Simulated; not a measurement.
**One shape, several levels: C2H2S (ethynethiol)**

Wanted: a comparison of 6 runs (BLYP/STO-3G, UPBE0/STO-3G, revPBE/STO-3G, wB97X/STO-3G, RPA@PBE/STO-3G, MP2/STO-3G) of C2H2S (ethynethiol). 

Program for the calculation: unnamed code.

64 further runs of the same task are left out: 5 that didn't finish, 59 set aside as unsound or not needed.

## (1) The molecule

C2H2S: 5 atoms, total charge 0, spin state singlet. SMILES: `C#CS`. The C2–C1 distance was set to 1.805 Å, away from the relaxed value.

Bond lengths: C1–C2 1.805 Å, C2–S3 1.679 Å, C1–H4 1.064 Å, S3–H5 1.346 Å. Angles: C1–C2–S3 175.2°, C2–C1–H4 179.3°, C2–S3–H5 96.7°.

## (2) The energy at BLYP/STO-3G (run 1)

The input, job.yaml:

```yaml
crystal:
  periodic: [false, false, false]
  atoms:
    - {symbol: C, position_ang: [-1.795591, -0.401154, -0.010201]}
    - {symbol: C, position_ang: [0.000700, -0.223700, 0.026100]}
    - {symbol: S, position_ang: [1.678900, -0.197600, 0.083400]}
    - {symbol: H, position_ang: [-2.855591, -0.492554, -0.033901]}
    - {symbol: H, position_ang: [1.823900, 1.123100, -0.131000]}
basis:
  gaussian: {orbitals: STO-3G}
magnetization: {spin_polarized: false, initial_magnetization: 0}
hamiltonian: {xc: {name: BLYP}}
accuracy: high
```

Launch:

```bash
$ dft run job.yaml --threads 1 --pin off --max-ram 2610MiB --events-out events.jsonl --progress --plain --runs-dir runs
```

The program printed:

```text
Warning: RAYON_NUM_THREADS=1 ignored (pool sized by the plan → 1); use --threads N
Functional definition: BLYP
  name "BLYP"
  parameter beta = 0.0042
  parameter a = 0.04918
  parameter b = 0.132
  parameter c = 0.2533
  parameter d = 0.349
  exchange = b88_x(beta = beta)
  correlation = lyp_c(a = a, b = b, c = c, d = d)
364 factors; integrals over basis functions are off by at most 3.7e-8 eV
mean field evaluation 1: about -12777.2750 eV, gradient 4.5e1 eV
mean field evaluation 2: about -12717.5432 eV, gradient 8.6e1 eV
mean field evaluation 4: about -12752.3581 eV, gradient 8.5e1 eV
mean field evaluation 8: about -12783.8704 eV, gradient 1.8e-1 eV
mean field -12783.87066604 eV, -469.7985817583 hartree, gradient 1.1e-8 eV, S^2 0.000000; 0 other end points of the search recorded, 0 dependent functions left out
reference -12783.87070458 eV, -469.7985831745 hartree; 15, 15 occupied and 6, 6 virtual orbitals, 364 factors
Total energy: -12783.87070458 eV, -469.7985831745 hartree
```

Wall time 1.2 s (1 thread of Arm Neoverse V1, shared host); peak memory 0.092 GiB.

## (3) A single-point energy at UPBE0/STO-3G (run 2)

The input, input.yaml:

```yaml
basis:
  gaussian:
    orbitals: STO-3G
crystal:
  periodic: [false, false, false]
  atoms:
    - symbol: C
      position_ang: [-1.795591, -0.401154, -0.010201]
    - symbol: C
      position_ang: [0.000700, -0.223700, 0.026100]
    - symbol: S
      position_ang: [1.678900, -0.197600, 0.083400]
    - symbol: H
      position_ang: [-2.855591, -0.492554, -0.033901]
    - symbol: H
      position_ang: [1.823900, 1.123100, -0.131000]
accuracy: high
hamiltonian:
  xc: pbe0
magnetization:
  spin_polarized: true
```

Launch:

```bash
$ dft run input.yaml --threads 1 --pin off --max-ram 2610MiB --events-out events.jsonl --progress --plain --runs-dir runs
```

The program printed:

```text
Warning: RAYON_NUM_THREADS=1 ignored (pool sized by the plan → 1); use --threads N
Functional definition: PBE0
  name "PBE0"
  parameter a = 0.25
  parameter kappa = 0.804
  parameter beta = 0.06672455060314922
  exchange = (1 - a)*pbe_x(kappa = kappa, mu = beta*pi^2/3) + a*exact_x
  correlation = pbe_c(beta = beta)
364 factors; integrals over basis functions are off by at most 3.7e-8 eV
mean field evaluation 1: about -12774.3260 eV, gradient 2.6e1 eV
mean field evaluation 2: about -12730.3703 eV, gradient 6.4e1 eV
mean field evaluation 4: about -12765.8878 eV, gradient 4.6e1 eV
mean field evaluation 8: about -12778.6958 eV, gradient 1.2e-1 eV
mean field evaluation 16: about -12778.9007 eV, gradient 1.3e0 eV
mean field evaluation 32: about -12779.0111 eV, gradient 4.1e-1 eV
mean field evaluation 64: about -12777.4644 eV, gradient 8.5e0 eV
mean field -12780.02568784 eV, -469.6572814155 hartree, gradient 2.8e-8 eV, S^2 1.563638; 5 other end points of the search recorded, 0 dependent functions left out
reference -12780.02568923 eV, -469.6572814668 hartree; 15, 15 occupied and 6, 6 virtual orbitals, 364 factors
Total energy: -12780.02568923 eV, -469.6572814668 hartree
```

Run time: 6.3 s. Hardware: 1 thread of Arm Neoverse V1, shared host; peak memory 0.13 GiB.

Runs 3 to 5 aren't shown in full; the table further down has their settings and results.

## (4) A single-point energy at MP2/STO-3G (run 6)

The input, run.yaml:

```yaml
crystal:
  periodic: [false, false, false]
  atoms:
    - {symbol: C, position_ang: [-1.795591, -0.401154, -0.010201]}
    - {symbol: C, position_ang: [0.000700, -0.223700, 0.026100]}
    - {symbol: S, position_ang: [1.678900, -0.197600, 0.083400]}
    - {symbol: H, position_ang: [-2.855591, -0.492554, -0.033901]}
    - {symbol: H, position_ang: [1.823900, 1.123100, -0.131000]}
basis:
  gaussian:
    orbitals: STO-3G
total_charge: 0
correlation:
  method: mp2
  frozen_orbitals: {C: 1, H: 0, S: 5}
accuracy: high
```

Launch:

```bash
$ dft run run.yaml --threads 1 --pin off --max-ram 2610MiB --events-out events.jsonl --progress --plain --runs-dir runs
```

The program printed (excerpt; [...] marks lines left out):

```text
Warning: RAYON_NUM_THREADS=1 ignored (pool sized by the plan → 1); use --threads N
Functional definition: HF
  name "HF"
[...]
364 factors; integrals over basis functions are off by at most 3.7e-8 eV
[...]
mean field -12752.94738544 eV, -468.6621721568 hartree, gradient 2.5e-8 eV, S^2 0.000000; 6 other end points of the search recorded, 0 dependent functions left out; unrestricted orbitals would lower it
[...]
unrestricted determinant -12755.14479230 eV, -468.7429253695 hartree, S^2 1.6805
7 core orbitals not correlated: weight in the atoms' cores, before any rotation towards them, 1.000 or more for the frozen orbitals, at most 0.000 for the correlated occupied ones
reference -12752.94738544 eV, -468.6621721568 hartree; 8, 8 occupied and 6, 6 virtual orbitals, 364 factors
second order -3.73814958 eV of doubles, -0.00000000 eV of singles
Total energy: -12756.68553503 eV, -468.7995466202 hartree
```

Wall time 0.28 s (1 thread of Arm Neoverse V1, shared host).

## (5) Overview of the runs

| run | level | frozen core orbitals | energy (Eh) | wall time |
| --- | --- | --- | --- | --- |
| 1 | BLYP/STO-3G | – | -469.798583 | 1.2 s |
| 2 | UPBE0/STO-3G | – | -469.657281 | 6.3 s |
| 3 | revPBE/STO-3G | – | -469.788437 | 1.2 s |
| 4 | wB97X/STO-3G | – | -469.794622 | 5.1 s |
| 5 | RPA@PBE/STO-3G | 7 | -469.034814 | 1.9 s |
| 6 | MP2/STO-3G | 7 | -468.799547 | 0.28 s |

## (6) Outcome

```
                                          quantity          value
                               run 6: total energy  -468.79955 Eh
run 6: correlation energy (7 core orbitals frozen)     -137.4 mEh
```

In words: Totals of different functionals can't be ranked against each other. In runs 5, 6 the log says that unrestricted orbitals would lower the reference, so the values rest on an unstable closed-shell determinant (other closed-shell runs at this shape may share the fault). In runs 1, 2, 3, 4, 5, 6 the basis is minimal, so the values are rough. Spin contamination of the reference: run 2 ⟨S²⟩ = 1.56. Where it is this large, the reference is a mixture of spin states, and values that rest on it are in doubt. All runs together took 16 s, the longest 6.3 s.
